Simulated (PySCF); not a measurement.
C₂H₄, triplet, geometry from GFN2-xTB of the parent state (a higher spin typed on purpose: for a closed-shell molecule this is an excited state).

Here is a job for PySCF.
```python
from pyscf import gto, scf

mol = gto.M(
    atom='''
C    -0.01328681   -0.00656652    0.65800535
C     0.01328681    0.00656652   -0.65800535
H    -0.02089650    0.90169144    1.23822259
H    -0.02873771   -0.92622134    1.21982272
H     0.02873771    0.92622134   -1.21982272
H     0.02089650   -0.90169144   -1.23822259
''',
    basis='6-31g',
    spin=2,
    verbose=4,
)

mf = scf.ROHF(mol)
mf.kernel()
```

Q: What does this run give for the nuclear repulsion energy, dipole moment?

A: 
* **nuclear repulsion energy**: 33.6665 Eh
* **dipole moment**: 0.00 D

The nuclear repulsion energy depends only on the geometry, not on the spin state. The dipole moment vanishes because the geometry has an inversion centre, which the converged density keeps.
